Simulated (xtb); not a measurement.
C₂H₄N, charge -1, triplet, geometry from GFN2-xTB of the parent state (a higher spin typed on purpose: for a closed-shell molecule this is an excited state); GFN2-xTB in xtb.

Input for xtb:
```
$ xtb mol.xyz --gfn 2 --chrg -1 --uhf 2 --json

# file mol.xyz
7

C     -0.16079522    -0.43123962     0.82496890
N     -0.04690199     0.84606507     0.03823031
C     -0.06119334    -0.43157791    -0.65959021
H      0.89857707     1.26186457     0.00389369
H     -0.96343833    -0.59326471    -1.26661453
H      0.87775281    -0.71036885     1.24431280
H      0.84735364    -0.70378134    -1.24147629
```

Output, abridged:

```
   ID    Z sym.   atoms
    1    6 C      1, 3
    2    7 N      2
    3    1 H      4-7

           -------------------------------------------------
          |                Calculation Setup                |
           -------------------------------------------------

           -------------------------------------------------
          |                 G F N 2 - x T B                 |
           -------------------------------------------------

          ...................................................
          :                      SETUP                      :
          :.................................................:
          :  # basis functions                  16          :
          :  # atomic orbitals                  16          :
          :  # shells                           10          :
          :  # electrons                        18          :
          :  max. iterations                   250          :
          :  Hamiltonian                  GFN2-xTB          :
          :  restarted?                      false          :
          :  GBSA solvation                  false          :
          :  PC potential                    false          :
          :  electronic temp.          300.0000000     K    :
          :  accuracy                    1.0000000          :
          :  -> integral cutoff          0.2500000E+02      :
          :  -> integral neglect         0.1000000E-07      :
          :  -> SCF convergence          0.1000000E-05 Eh   :
          :  -> wf. convergence          0.1000000E-03 e    :
          :  Broyden damping             0.4000000          :
          :  net charge                         -1          :
          :  unpaired electrons                  2          :
          ...................................................

 iter      E             dE          RMSdq      gap      omega  full diag
   1     -9.1051052 -0.910511E+01  0.358E+00    2.00       0.0  T
   2     -9.1168307 -0.117255E-01  0.215E+00    2.18       1.0  T
   3     -9.1158194  0.101132E-02  0.990E-01    2.20       1.0  T
   4     -9.1184661 -0.264670E-02  0.468E-01    2.10       1.0  T
   5     -9.1191048 -0.638748E-03  0.116E-01    2.09       1.0  T
   6     -9.1191255 -0.207271E-04  0.533E-02    2.08       1.0  T
   7     -9.1191265 -0.933661E-06  0.638E-03    2.09       5.9  T
   8     -9.1191265 -0.557178E-08  0.269E-03    2.09      14.1  T
   9     -9.1191265 -0.137280E-07  0.314E-04    2.09     120.4  T
  10     -9.1191265 -0.148255E-10  0.759E-05    2.09     497.7  T

   *** convergence criteria satisfied after 10 iterations ***

 transition dipole moment (au) for excitation:           9          10
     X       Y       Z
  -0.0057  -0.4119  -0.3933  total (au/Debye):    0.570   1.448
 dE (eV)             :    7.354
 oscillator strength :  0.82645E-01

         :::::::::::::::::::::::::::::::::::::::::::::::::::::
         ::                     SUMMARY                     ::
         :::::::::::::::::::::::::::::::::::::::::::::::::::::
         :: total energy              -9.027812764758 Eh    ::
         :: gradient norm              0.273346663436 Eh/a0 ::
         :: HOMO-LUMO gap              2.087086741229 eV    ::
         ::.................................................::
         :: SCC energy                -9.119126337624 Eh    ::
         :: -> isotropic ES            0.154877793169 Eh    ::
         :: -> anisotropic ES          0.001194206028 Eh    ::
         :: -> anisotropic XC          0.009334140471 Eh    ::
         :: -> dispersion             -0.003462565894 Eh    ::
         :: repulsion energy           0.091313572866 Eh    ::
         :: add. restraining           0.000000000000 Eh    ::
         :: total charge              -1.000000000000 e     ::
         :::::::::::::::::::::::::::::::::::::::::::::::::::::

           -------------------------------------------------
          |                Property Printout                |
           -------------------------------------------------

    * Orbital Energies and Occupations

         #    Occupation            Energy/Eh            Energy/eV
      -------------------------------------------------------------
         1        2.0000           -0.3667163              -9.9789
         2        2.0000           -0.3085650              -8.3965
         3        2.0000           -0.2887107              -7.8562
         4        2.0000           -0.2660502              -7.2396
         5        2.0000           -0.2214852              -6.0269
         6        2.0000           -0.1710030              -4.6532
         7        2.0000           -0.1566429              -4.2625
         8        2.0000           -0.1130546              -3.0764
         9        1.0000           -0.0646057              -1.7580
        10        1.0000            0.2056465               5.5959 (HOMO)
        11                          0.2823456               7.6830 (LUMO)
        12                          0.3469557               9.4411
        13                          0.3642800               9.9126
        14                          0.4520845              12.3018
        15                          0.4880971              13.2818
        16                          0.5653242              15.3833
      -------------------------------------------------------------
                  HL-Gap            0.0766990 Eh            2.0871 eV
             Fermi-level            0.0775830 Eh            2.1111 eV

     #   Z          covCN         q      C6AA      α(0)
     1   6 C        2.791    -0.192    33.047     9.417
     2   7 N        2.669    -0.420    30.926     8.259
     3   6 C        3.729    -0.012    20.887     6.524
     4   1 H        0.859     0.014     2.839     2.639
     5   1 H        0.923    -0.112     5.995     3.829
     6   1 H        0.910    -0.135     6.955     4.125
     7   1 H        0.921    -0.144     7.373     4.246

 Mol. C6AA /au·bohr⁶  :        641.443123
 Mol. C8AA /au·bohr⁸  :      13091.794890
 Mol. α(0) /au        :         39.040850

Wiberg/Mayer (AO) data.
largest (>0.10) Wiberg bond orders for each atom

 ---------------------------------------------------------------------------
     #   Z sym  total        # sym  WBO       # sym  WBO       # sym  WBO
 ---------------------------------------------------------------------------
     1   6 C    2.794 --     6 H    0.957     2 N    0.929     3 C    0.875
     2   7 N    2.813 --     4 H    0.965     1 C    0.929     3 C    0.879
     3   6 C    3.678 --     5 H    0.962     7 H    0.949     2 N    0.879
                             1 C    0.875
     4   1 H    0.999 --     2 N    0.965
     5   1 H    0.987 --     3 C    0.962
     6   1 H    0.980 --     1 C    0.957
     7   1 H    0.979 --     3 C    0.949
 ---------------------------------------------------------------------------

Topologies differ in total number of bonds
Writing topology from bond orders to xtbtopo.mol

molecular dipole:
                 x           y           z       tot (Debye)
 q only:       -0.128       0.027      -0.027
   full:        0.458       0.057      -0.331       1.444
molecular quadrupole (traceless):
                xx          xy          yy          xz          yz          zz
 q only:        1.125       0.670       0.113      -0.571      -0.209      -1.238
  q+dip:        3.334       1.055      -1.763       0.028       0.175      -1.571
   full:        3.056       1.150      -1.701      -0.024       0.147      -1.355

           -------------------------------------------------
          | TOTAL ENERGY               -9.027812764758 Eh   |
          | GRADIENT NORM               0.273346663436 Eh/α |
          | HOMO-LUMO GAP               2.087086741229 eV   |
           -------------------------------------------------

normal termination of xtb
```
